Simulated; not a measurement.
Reaction (atomization): `N#COCF` → 2 C• + F• + 2 H• + N• + O•

Computed with an electronic-structure code on PBE0-D4/def2-TZVP structures; ΔE is electronic, products minus reactants. CCSD(T)/CBS is frozen-core, at the limit of the def2 triple- and quadruple-zeta sets. DFT in def2-TZVPP. Open shells (•) are unrestricted, without spin–orbit coupling. Spin–orbit coupling would lower the free atoms: a little for C, F, O. One conformer a species, not always the lowest.

```csv
level,ΔE (kcal/mol)
r2SCAN-D4,706.1
ωB97X-V,707.3
PBE,740.8
CCSD/def2-QZVPP,674.6
```

(1) What does CCSD(T)/CBS give? (Estimate.)

Largest T1 diagnostic among the species: 0.014.

Answers

(1) The calculation gave: +702.7 kcal/mol. The listed levels differ from it by 3.4, 4.6, 38.1, -28.1 kcal/mol.

The D4 term adds +3.8 kcal/mol with B3LYP and +2.0 kcal/mol with PBE0; it sums over pairs of atoms, weighted by their polarisabilities, and B3LYP, whose exchange is more repulsive, gets the larger term. From PBE to PBE0 (25 % exact exchange), in def2-TZVPP and without D4, ΔE moves by −32.8 kcal/mol: exact exchange takes away binding that semilocal exchange gives to molecules. In def2-TZVPP, CCSD(T) changes the Hartree–Fock value by +228.4 kcal/mol (the triples alone add +18.0 kcal/mol) and MP2 changes it by +258.6 kcal/mol; breaking electron pairs costs correlation energy, which Hartree–Fock lacks.

B3LYP here is the variant with VWN-RPA as its local correlation; programs differ in this.

CCSD(T)/CBS has its own doubt, a few kJ/mol and more with outer-core shells, so smaller differences from it don't rank the levels.

Wall times of runs on species here (7 atoms): PBE0-D4/def2-TZVPP single point, 1.8 s on 2 threads; r2SCAN-D4/def2-TZVPP single point, 2.7 s on 2 threads; wB97X-V/def2-TZVPP single point, 4.5 s on 2 threads; CCSD(T)/def2-TZVPP single point, 11 s on one NVIDIA H100 GPU, with 2 threads; CCSD(T)/def2-QZVPP single point, 21 s on one NVIDIA H100 GPU, with 2 threads; PBE0-D4/def2-TZVP relaxation, 23 s on 2 threads. The processor was AMD EPYC 7R13. The hosts and some GPUs were shared, and the program was a development build.
